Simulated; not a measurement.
Two isomers of C5H8O: A = `C=C=C(C)OC`, B = `O=C1CCCC1`.

Gas-phase electronic energies from the program, PBE0-D4/def2-TZVP geometries. CCSD(T)/CBS adds triple-zeta CCSD(T) − MP2 to the extrapolated MP2 energy (def2 sets, frozen cores). DFT in def2-TZVPP. B3LYP here is the variant with VWN-RPA as its local correlation; programs differ in this. Each species was taken in one conformer, which may not be the lowest.

(1) Which is lower in electronic energy at CCSD(T)/CBS, and by how much? (Estimate.)

(2) Give E(B) − E(A) in kJ/mol with CCSD/def2-TZVPP, CCSD(T)/def2-TZVPP, r2SCAN-D4, HF/def2-TZVPP, B3LYP-D4, MP2/def2-TZVPP, B3LYP. (Best estimate.)

Largest T1 diagnostic: 0.013.

Answers

(1) Computed: B, by 233.7 kJ/mol.

(2) Computed: CCSD/def2-TZVPP -237.2, CCSD(T)/def2-TZVPP -234.4, r2SCAN-D4 -230.5, HF/def2-TZVPP -231.9, B3LYP-D4 -212.7, MP2/def2-TZVPP -248.3, B3LYP -207.8. None reverses the order clearly.

The D4 term adds −4.9 kJ/mol with B3LYP and −2.2 kJ/mol with PBE0; it sums over pairs of atoms, weighted by their polarisabilities, and B3LYP, whose exchange is more repulsive, gets the larger term. From PBE to PBE0 (25 % exact exchange), in def2-TZVPP and without D4, E(B) − E(A) moves by −18.9 kJ/mol.

Wall times of runs on species here (14 atoms): PBE0-D4/def2-TZVPP single point (2 runs), 3.8 s each; B3LYP-D4/def2-TZVPP single point (2 runs), 6.5 s each; PBE0-D4/def2-TZVP relaxation (2 runs), 25 to 54 s each; CCSD(T)/def2-TZVPP single point (2 runs), 9.2 to 18 min each. They ran on 4 threads of Arm Neoverse V1 or Intel Xeon Platinum 8488C. The hosts were shared, and the program was a development build.
